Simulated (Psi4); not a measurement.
# MgF2 (SMILES [F][Mg][F]): M06-2X/def2-SVP (sweep point 1)

Aim: the vertical ionisation energy of MgF2 at M06-2X/def2-SVP (sweep point 1), from 2 runs. Input form: a Python script.

The calculation is run with Psi4 1.11.

**1. Starting point**

MgF2: 3 atoms, total charge 0, spin state singlet. SMILES: `[F][Mg][F]`. The shape is that of a PBE0-D4/def2-TZVP optimisation.

Bond lengths: F1–Mg2 1.746 Å, Mg2–F3 1.746 Å. Angles: F1–Mg2–F3 180.0°.

**2. A single-point energy at M06-2X/def2-SVP (sweep point 1)**

Contents of f2mg.py:

```python
import psi4

psi4.set_memory(1600000000)
psi4.set_num_threads(1)
psi4.set_output_file('f2mg.out', False)

mol = psi4.geometry("""
0 1
F     -1.414800     0.734800    -0.700800
Mg    -0.003600    -0.021600    -0.004400
F      1.407500    -0.778000     0.691900
symmetry c1
""")

psi4.set_options(dict(basis='def2-SVP', reference='rks', puream=True, scf_type='pk', dft_radial_points=99, dft_spherical_points=590))

e = psi4.energy("m06-2x", molecule=mol)
print(f'm06-2x energy: {e:.10f} Eh')
for k, v in sorted(psi4.core.scalar_variables().items()):
    print(f'{k:45s} {v:18.10f}')
```

Launch:

```
$ python f2mg.py
```

f2mg.out, cut to the lines that bear on the results:

```text
[...]
  Running in c1 symmetry.
[...]
  Nuclear repulsion =   77.741575511207913
[...]
  Multiplicity = 1
[...]
  Nalpha       = 15
  Nbeta        = 15
[...]
    Number of basis functions: 46
[...]
   @RKS iter   1:  -399.39388717094130   -8.15800e-01   1.52476e-02 ADIIS/DIIS
[...]
   @RKS iter   7:  -399.57589017598576   -1.19066e-08   8.98753e-07 DIIS
[...]
    Orbital Energies [Eh]
    ---------------------
    Doubly Occupied:
       1A    -47.629436     2A    -25.169262     3A    -25.169194
       4A     -3.386497     5A     -2.081366     6A     -2.081366
       7A     -2.077969     8A     -1.199271     9A     -1.193636
      10A     -0.480994    11A     -0.463117    12A     -0.447586
      13A     -0.447586    14A     -0.444827    15A     -0.444827
[...]
  @RKS Final Energy:  -399.57589017598576
   => Energetics <=
    Nuclear Repulsion Energy =             77.7415755112079125
    One-Electron Energy =                -714.4944996861559048
    Two-Electron Energy =                 255.0638051637656361
    DFT Exchange-Correlation Energy =     -17.8867711648033563
    Empirical Dispersion Energy =           0.0000000000000000
    VV10 Nonlocal Energy =                  0.0000000000000000
    Total Energy =                       -399.5758901759857054
[...]
 Multipole Moments:
 ------------------------------------------------------------------------------------
     Multipole            Electronic (a.u.)      Nuclear  (a.u.)        Total (a.u.)
 ------------------------------------------------------------------------------------
 L = 1.  Multiply by 2.5417464519 to convert [e a0] to [Debye]
 Dipole X            :          0.0000480            0.0000175            0.0000655
 Dipole Y            :          0.0000575            0.0000209            0.0000784
 Dipole Z            :          0.0000740            0.0000446            0.0001186
 Magnitude           :                                                    0.0001565
[...]
```

On the terminal:

```text
m06-2x energy: -399.5758901760 Eh
CURRENT ENERGY                                   -399.5758901760
CURRENT REFERENCE ENERGY                         -399.5758901760
DD SOLVATION ENERGY                                 0.0000000000
DFT FUNCTIONAL TOTAL ENERGY                      -399.5758901760
DFT TOTAL ENERGY                                 -399.5758901760
DFT VV10 ENERGY                                     0.0000000000
DFT XC ENERGY                                     -17.8867711648
GRID ELECTRONS ALPHA                               14.9999992829
GRID ELECTRONS BETA                                14.9999992829
GRID ELECTRONS TOTAL                               29.9999985659
NUCLEAR REPULSION ENERGY                           77.7415755112
ONE-ELECTRON ENERGY                              -714.4944996862
PCM POLARIZATION ENERGY                             0.0000000000
PE ENERGY                                           0.0000000000
SCF ITERATION ENERGY                             -399.5758901760
SCF ITERATIONS                                      7.0000000000
SCF TOTAL ENERGY                                 -399.5758901760
TWO-ELECTRON ENERGY                               255.0638051638
XC GRID RADIAL POINTS                              99.0000000000
XC GRID SPHERICAL POINTS                          590.0000000000
XC GRID TOTAL POINTS                           168810.0000000000
```

Run time: 8.1 s. Hardware: 1 thread of AMD EPYC 7R43 (Zen 3), shared host; peak memory 0.65 GiB.

**3. The doublet cation at the same level**

Contents of job.py:

```python
import psi4

psi4.set_memory('1600 MB')
psi4.set_num_threads(1)
psi4.core.set_output_file('f2mg.out', False)

mol = psi4.geometry("""
1 2
F     -1.414800     0.734800    -0.700800
Mg    -0.003600    -0.021600    -0.004400
F      1.407500    -0.778000     0.691900
symmetry c1
""")

psi4.set_options({
    'basis': 'def2-SVP',
    'reference': 'uks',
    'puream': True,
    'scf_type': 'pk',
    'dft_radial_points': 99,
    'dft_spherical_points': 590,
    'maxiter': 150,
})

e_tot = psi4.energy('m06-2x', molecule=mol)
print(f'total energy {e_tot:.8f} hartree = {e_tot * 27.211386:.5f} eV')
for k, v in sorted(psi4.core.scalar_variables().items()):
    print(f'{k:45s} {v:18.10f}')
```

Launch:

```
$ python job.py
```

f2mg.out, cut to the lines that bear on the results:

```text
[...]
  Running in c1 symmetry.
[...]
  Nuclear repulsion =   77.741575511207913
[...]
  Multiplicity = 2
[...]
  Nalpha       = 15
  Nbeta        = 14
[...]
    Number of basis functions: 46
[...]
   @UKS iter   1:  -399.04392385360876   -4.65837e-01   6.33333e-03 DIIS/ADIIS
[...]
   @UKS iter  11:  -399.07998919352730   -1.57519e-09   1.35628e-07 DIIS
[...]
   @S^2 Observed:                7.620625588E-01
[...]
    Orbital Energies [Eh]
    ---------------------
    Alpha Occupied:
       1A    -47.938311     2A    -25.545392     3A    -25.545271
       4A     -3.690373     5A     -2.385638     6A     -2.383863
       7A     -2.383663     8A     -1.568320     9A     -1.562823
      10A     -0.836699    11A     -0.835174    12A     -0.827936
      13A     -0.814719    14A     -0.797253    15A     -0.795473
    Alpha Virtual:
      16A     -0.283669    17A     -0.207773    18A     -0.195619
      19A     -0.097833    20A     -0.081143    21A     -0.053499
      22A     -0.052786    23A      0.023131    24A      0.032220
      25A      0.047598    26A      0.053973    27A      0.130671
[...]
  @UKS Final Energy:  -399.07998919352730
   => Energetics <=
    Nuclear Repulsion Energy =             77.7415755112079125
    One-Electron Energy =                -704.5296303020869573
    Two-Electron Energy =                 245.3962287765305348
    DFT Exchange-Correlation Energy =     -17.6881631791787264
    Empirical Dispersion Energy =           0.0000000000000000
    VV10 Nonlocal Energy =                  0.0000000000000000
    Total Energy =                       -399.0799891935272967
[...]
 Multipole Moments:
 ------------------------------------------------------------------------------------
     Multipole            Electronic (a.u.)      Nuclear  (a.u.)        Total (a.u.)
 ------------------------------------------------------------------------------------
 L = 1.  Multiply by 2.5417464519 to convert [e a0] to [Debye]
 Dipole X            :          0.0000406            0.0000175            0.0000580
 Dipole Y            :          0.0000488            0.0000209            0.0000697
 Dipole Z            :         -0.0007038            0.0000446           -0.0006592
 Magnitude           :                                                    0.0006654
[...]
```

On the terminal:

```text
total energy -399.07998919 hartree = -10859.51963 eV
CURRENT ENERGY                                   -399.0799891935
CURRENT REFERENCE ENERGY                         -399.0799891935
DD SOLVATION ENERGY                                 0.0000000000
DFT FUNCTIONAL TOTAL ENERGY                      -399.0799891935
DFT TOTAL ENERGY                                 -399.0799891935
DFT VV10 ENERGY                                     0.0000000000
DFT XC ENERGY                                     -17.6881631792
GRID ELECTRONS ALPHA                               14.9999992210
GRID ELECTRONS BETA                                13.9999994015
GRID ELECTRONS TOTAL                               28.9999986224
NUCLEAR REPULSION ENERGY                           77.7415755112
ONE-ELECTRON ENERGY                              -704.5296303021
PCM POLARIZATION ENERGY                             0.0000000000
PE ENERGY                                           0.0000000000
SCF ITERATION ENERGY                             -399.0799891935
SCF ITERATIONS                                     11.0000000000
SCF TOTAL ENERGY                                 -399.0799891935
TWO-ELECTRON ENERGY                               245.3962287765
XC GRID RADIAL POINTS                              99.0000000000
XC GRID SPHERICAL POINTS                          590.0000000000
XC GRID TOTAL POINTS                           168810.0000000000
```

Wall time 14 s (1 thread of AMD EPYC 7R43 (Zen 3), shared host); peak memory 0.65 GiB.

**4. What came out**

At M06-2X/def2-SVP (sweep point 1):

| quantity | value |
| --- | --- |
| singlet MgF2: total energy | -399.57589 Eh |
| singlet MgF2: dipole moment | 0.00 D |
| singlet MgF2: HOMO energy | -12.10 eV |
| singlet MgF2: LUMO energy | -1.17 eV |
| singlet MgF2: HOMO–LUMO gap | 10.93 eV |
| doublet cation: total energy | -399.07999 Eh |
| doublet cation: HOMO energy (highest over α and β) | -17.46 eV |
| doublet cation: LUMO energy (lowest over α and β) | -15.12 eV |
| doublet cation: ⟨S²⟩ | 0.762 |
| vertical ionisation energy (to the doublet cation) | 13.494 eV |

What this shows: Removing an electron at fixed nuclei costs 13.49 eV (311 kcal/mol). The negative HOMO energy of the first species, 12.10 eV, lies 1.39 eV below that difference.
